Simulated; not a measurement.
**Which isomer of AlH3OSi gives these data?**

These gas-phase data were calculated for one isomer of AlH3OSi at B3LYP-D4/def2-TZVP (harmonic, unscaled wavenumbers; equilibrium rotational constants with average atomic masses):

* rotational constants: 86.33, 2.975, 2.975 GHz
* all wavenumbers above 1500 cm⁻¹: 2218, 2213, 2213

Candidates:

(1) `[AlH2][O][SiH]`, a singlet
(2) `[Al][O][SiH3]`, a singlet

**Question.** Which structure fits?

**Answer.** Candidate (2). No mode falls between 1700 and 2050 cm⁻¹, where the Al–H stretch of (1) would stand.

The same quantities for all candidates:

```tsv
	rotational constants (GHz)	wavenumbers above 1500 cm⁻¹	E above the lowest, B3LYP-D4/def2-TZVP (kcal/mol)
(1)	81.86, 2.965, 2.936	1970, 1959, 1908	34.6
(2)	86.33, 2.975, 2.975	2218, 2213, 2213	0.0
```

Harmonic stretches to hydrogen usually lie a few per cent above observed fundamentals. Each candidate is one conformer. Programs: an electronic-structure code.

Time and hardware: 4 timed runs behind this (inputs of 6 atoms) took 6.9 to 44 s of wall time each, on 2 threads of Arm Neoverse V1. The hosts were shared, so the times are rough. The program was a development build.
